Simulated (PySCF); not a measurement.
# Excitation energies in several basis sets

Compound: N-methylacrylamide, C₄H₇NO.
SMILES: `C=CC(=O)NC`

TDDFT with PBE0 (PySCF), vertical singlets, core orbitals frozen in the response, spherical d and f functions. One conformer (not necessarily the lowest) at the PBE0-D3(BJ)/def2-SVP geometry, without solvent, vibrations or thermal averaging.

```json
{"basis": "6-31G*", "functions": "98", "diffuse": "no", "S1 (eV)": "4.68", "S2 (eV)": "5.73", "S3 (eV)": "6.75", "S4 (eV)": "7.71", "S5 (eV)": "7.83", "LUMO (eV)": "-0.56", "α (au)": "51.0"}
{"basis": "def2-SVP", "functions": "119", "diffuse": "no", "S1 (eV)": "4.62", "S2 (eV)": "5.66", "S3 (eV)": "6.70", "S4 (eV)": "7.21", "S5 (eV)": "7.57", "LUMO (eV)": "-0.80", "α (au)": "52.8"}
{"basis": "6-31+G*", "functions": "122", "diffuse": "yes", "S1 (eV)": "4.69", "S2 (eV)": "5.62", "S3 (eV)": "6.20", "S4 (eV)": "6.47", "S5 (eV)": "6.49", "LUMO (eV)": "-0.99", "α (au)": "59.4"}
{"basis": "def2-SVPD", "functions": "179", "diffuse": "yes", "S1 (eV)": "4.65", "S2 (eV)": "5.62", "S3 (eV)": "6.49", "S4 (eV)": "6.64", "S5 (eV)": "6.92", "LUMO (eV)": "-1.06", "α (au)": "63.3"}
{"basis": "aug-cc-pVDZ", "functions": "201", "diffuse": "yes", "S1 (eV)": "4.63", "S2 (eV)": "5.56", "S3 (eV)": "5.99", "S4 (eV)": "6.23", "S5 (eV)": "6.41", "LUMO (eV)": "-1.05", "α (au)": "64.9"}
{"basis": "def2-TZVP", "functions": "228", "diffuse": "no", "S1 (eV)": "4.63", "S2 (eV)": "5.59", "S3 (eV)": "6.50", "S4 (eV)": "6.83", "S5 (eV)": "7.17", "LUMO (eV)": "-0.99", "α (au)": "60.6"}
{"basis": "def2-TZVPD", "functions": "288", "diffuse": "yes", "S1 (eV)": "4.63", "S2 (eV)": "5.57", "S3 (eV)": "6.28", "S4 (eV)": "6.43", "S5 (eV)": "6.53", "LUMO (eV)": "-1.06", "α (au)": "64.8"}
```

**Question.** How much do these states and the polarisability depend on the basis?

**Answer.** States are compared by their number. Against the largest diffuse basis here (def2-TZVPD, itself not a converged limit), sets without diffuse functions differ by up to 0.05 eV in S1 and 1.31 eV in S5; the smaller diffuse sets differ by up to 0.06 and 0.40 eV. State by state, the largest deviation of a set without diffuse functions is S1 0.05, S2 0.16, S3 0.47, S4 1.28, S5 1.31 eV. The same number needn't mean the same state in each row. Against def2-TZVPD the polarisability deviates by -21% in 6-31G*, -18% in def2-SVP, -8% in 6-31+G*, -2% in def2-SVPD, 0% in aug-cc-pVDZ, -6% in def2-TZVP. A single + in a Pople set puts diffuse functions on heavy atoms only.

Wall-clock times with 13 atoms in the input: TDDFT PBE0/6-31+G*, 15 s; TDDFT PBE0/6-31G*, 17 s; TDDFT PBE0/def2-SVP, 21 s; TDDFT PBE0/aug-cc-pVDZ, 31 s; TDDFT PBE0/def2-TZVP, 53 s; TDDFT PBE0/def2-TZVPD, 54 s; TDDFT PBE0/def2-SVPD, 1.9 min. They ran on one thread (processor not recorded). This isn't a like-for-like benchmark.
